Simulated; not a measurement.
The input, for the program:

```yaml
crystal:
  periodic: [false, false, false]
  atoms:
    - {symbol: O, position_ang: [0.000000, 0.000000, 0.000000]}
    - {symbol: O, position_ang: [0.000000, 0.000000, 1.468000]}
basis:
  gaussian: {orbitals: def2-SVPD, point_charges: [{charge: -1.00, position_ang: [3.341, -0.761, -0.015]}]}
total_charge: 1
magnetization: {spin_polarized: true, initial_magnetization: 3}
hamiltonian: {xc: hf}
scf: {lower_state_search: full}
output: {forces: true, orbitals: {seedname: orbitals}}
```

```sh
$ dft run in.yaml --threads 1 --pin off --events-out ev --progress --plain --max-ram 2393MiB
```

Output:

```
408 factors; their error is unknown
mean field evaluation 1: about -4056.3393 eV, gradient 1.1e1 eV
mean field evaluation 2: about -4056.8765 eV, gradient 3.5e0 eV
mean field evaluation 4: about -4056.9666 eV, gradient 7.9e-1 eV
mean field evaluation 8: about -4056.9628 eV, gradient 1.5e-1 eV
mean field evaluation 16: about -4057.6136 eV, gradient 6.1e-4 eV
mean field evaluation 32: about -4057.5699 eV, gradient 1.1e-1 eV
mean field evaluation 64: about -4045.3996 eV, gradient 1.2e1 eV
mean field evaluation 96: about -4057.4398 eV, gradient 3.5e-1 eV
mean field evaluation 128: about -4057.0841 eV, gradient 1.8e-3 eV
mean field evaluation 160: about -3992.0875 eV, gradient 5.3e1 eV
mean field evaluation 192: about -4052.2789 eV, gradient 4.1e-1 eV
mean field evaluation 224: about -4052.1076 eV, gradient 1.5e0 eV
mean field evaluation 256: about -4053.7827 eV, gradient 3.8e0 eV
mean field -4057.61355650 eV, -149.1145478522 hartree, gradient 1.9e-6 eV, S^2 3.905364; 12 other end points of the search recorded, 0 dependent functions left out
the calculation of the forces begins
reference -4057.61355650 eV, -149.1145478522 hartree; 9, 6 occupied and 37, 40 virtual orbitals, 408 factors
Total energy: -4057.61355650 eV, -149.1145478522 hartree
Atom 0 at     0.000000     0.000000     0.000000 Å, force     0.807192    -0.183859     1.193011 eV/Å
Atom 1 at     0.000000     0.000000     1.468000 Å, force     0.378277    -0.086163    -1.364545 eV/Å
Dipole moment:     0.063474    -0.014458    -0.214388 e Å
```

Forces (eV/Å):
```
O    0.807 -0.184  1.193
O    0.378 -0.086 -1.365
```

Ran on 1 thread of Arm Neoverse V2, shared host: 0.84 s wall, 0.08 GiB peak host memory.
